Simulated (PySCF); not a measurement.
**triplet C3H4: levels of theory compared**

Aim: a comparison of 4 runs (UHF/STO-3G, UHF/3-21G, UB3LYP/6-31G*, UB2PLYP/def2-SVPD) of triplet C3H4. 

Program for the calculation: PySCF 2.14.0.

3 further runs of the same task are left out: 1 that didn't finish, 2 set aside as unsound or not needed.

## 1. The molecule

C3H4: 7 atoms, total charge 0, spin state triplet. SMILES of the parent species: `C#CC`. Geometry: relaxed at PBE0-D4/def2-TZVP. That shape belongs to the parent species and isn't relaxed for this state.

Bond lengths: C1–C2 1.200 Å, C2–C3 1.449 Å, C1–H4 1.064 Å, C3–H5 1.093 Å, C3–H6 1.093 Å, C3–H7 1.093 Å. Angles: C1–C2–C3 180.0°, C2–C1–H4 180.0°, C2–C3–H5 110.9°, C2–C3–H6 110.9°, C2–C3–H7 110.9°, H5–C3–H6 108.0°, H5–C3–H7 108.0°, H6–C3–H7 108.0°.

## 2. A single-point energy at UHF/STO-3G (run 1)

input.py

```python
from pyscf import gto, scf

mol = gto.M(
    atom='''
C     -2.545820    -1.265304    -1.496588
C     -0.748955    -0.372257    -0.440514
C      1.421320     0.706361     0.835599
H     -4.138992    -2.056910    -2.433438
H      2.383379     2.072803    -0.376717
H      0.849753     1.677737     2.565379
H      2.779352    -0.762429     1.346279
''',
    basis='sto-3g',
    max_memory=1860,
    charge=0,
    verbose=4,
    spin=2,
    unit='bohr',
)

hf = scf.UHF(mol)
hf.conv_tol = 1e-10
hf.kernel()
if not hf.converged:
    hf = hf.newton().run(hf.mo_coeff, hf.mo_occ)

e_final = hf.e_tot
print(f'total energy: {e_final:.8f} hartree')
```

Launch:

```bash
OMP_NUM_THREADS=1 python input.py
```

Log:

```text
PySCF version 2.14.0

[... 40 lines left out ...]
[... the frontier-level lines of each cycle are left out ...]
[... 1 line left out ...]
[... 1 line left out ...]
[... 70 lines left out ...]
converged SCF energy = -114.226092709164  <S^2> = 2.0194726  2S+1 = 3.0129538
total energy: -114.22609271 hartree
```

Wall time 0.6 s (1 thread of Arm Neoverse V2, shared host); peak memory 0.097 GiB.

## 3. A single-point energy at UHF/3-21G (run 2)

job.py

```python
from pyscf import gto

mol = gto.Mole()
mol.atom = '''
C   -1.347190  -0.669570  -0.791960
C   -0.396330  -0.196990  -0.233110
C    0.752130   0.373790   0.442180
H   -2.190260  -1.088470  -1.287720
H    1.261230   1.096880  -0.199350
H    0.449670   0.887820   1.357540
H    1.470770  -0.403460   0.712420
'''
mol.max_memory = 1860
mol.spin = 2
mol.charge = 0
mol.basis = '3-21g'
mol.verbose = 3
mol.build()

mf = mol.UHF()
mf.conv_tol = 1e-10
mf.kernel()
if not mf.converged:
    mf = mf.newton().run(mf.mo_coeff, mf.mo_occ)

etot = mf.e_tot
print(f'total energy: {etot:.8f} hartree')
```

Launch:

```bash
OMP_NUM_THREADS=1 python job.py
```

Log:

```text
WARN: HOMO 0.12510516030732 >= LUMO -0.277719290285546

converged SCF energy = -115.028700843259  <S^2> = 2.0186482  2S+1 = 3.0124065
total energy: -115.02870084 hartree
```

Wall time 0.75 s (1 thread of Arm Neoverse V2, shared host); peak memory 0.12 GiB.

Run 3 isn't shown in full; the table further down has it.

## 4. The energy at UB2PLYP/def2-SVPD (run 4)

input.xyz

```xyz
7
C3H4
C     -1.347190    -0.669570    -0.791960
C     -0.396330    -0.196990    -0.233110
C      0.752130     0.373790     0.442180
H     -2.190260    -1.088470    -1.287720
H      1.261230     1.096880    -0.199350
H      0.449670     0.887820     1.357540
H      1.470770    -0.403460     0.712420
```

input.py

```python
from pyscf import gto, dft, mp

mol = gto.M(
    atom='input.xyz',
    basis='def2-svpd',
    max_memory=1860,
    verbose=3,
    spin=2,
    charge=0,
)

mf = dft.UKS(mol)
mf.xc = '0.53*HF + 0.47*B88, 0.73*LYP'
mf.grids.level = 5
mf.conv_tol = 1e-10
mf.kernel()
if not mf.converged:
    mf = mf.newton().run(mf.mo_coeff, mf.mo_occ)

pt = mp.MP2(mf, frozen=3).run()
energy = mf.e_tot + 0.27 * pt.e_corr
print('PT2 part  %.8f' % (0.27 * pt.e_corr))
print(f'total energy: {energy:.8f} hartree')
```

Launch:

```bash
OMP_NUM_THREADS=1 python input.py
```

Log:

```text
WARN: HOMO 0.0230046588810951 >= LUMO -0.312084854886421

WARN: HOMO -0.0949229489525489 >= LUMO -0.103521350765835

converged SCF energy = -116.101034247281  <S^2> = 2.0103199  2S+1 = 3.0068721
E(UMP2) = -116.545459013952  E_corr = -0.444424766671179
E(SCS-UMP2) = -116.542895216374  E_corr = -0.441860969092523
PT2 part  -0.11999469
total energy: -116.22102893 hartree
```

Run time: 30 s. Hardware: 1 thread of Arm Neoverse V2, shared host; peak memory 0.47 GiB.

## 5. All runs side by side

| run | level | integration grid | frozen core orbitals | energy (Eh) | dipole moment (D) | HOMO energy (eV) | LUMO energy (eV) | wall time |
| --- | --- | --- | --- | --- | --- | --- | --- | --- |
| 1 | UHF/STO-3G | – | – | -114.226093 | 0.24 | -2.96 | 4.99 | 0.6 s |
| 2 | UHF/3-21G | – | – | -115.028701 | 0.43 | -4.96 | 1.43 | 0.75 s |
| 3 | UB3LYP/6-31G* (spherical functions) | 5 | – | -116.435096 | 0.31 | -1.40 | – | 17 s |
| 4 | UB2PLYP/def2-SVPD | 5 | 3 | -116.221029 | 0.74 | -3.21 | -2.48 | 30 s |

## 6. Outcome

```
                                                       quantity          value
                                            run 4: total energy  -116.22103 Eh
                                run 4: dipole moment (SCF part)         0.74 D
run 4: HOMO energy (SCF part's orbitals) (highest over α and β)       -3.21 eV
 run 4: LUMO energy (SCF part's orbitals) (lowest over α and β)       -2.48 eV
                                                    run 4: ⟨S²⟩          2.010
```

In words: The dipole moment (its size) runs from 0.24 D (UHF/STO-3G) to 0.74 D (UB2PLYP/def2-SVPD). The two ends differ in method and basis. A double hybrid's value is that of its SCF part. Totals of different functionals can't be ranked against each other. In run 1 the basis is minimal, so the values are rough. All runs together took 48 s, the longest 30 s.
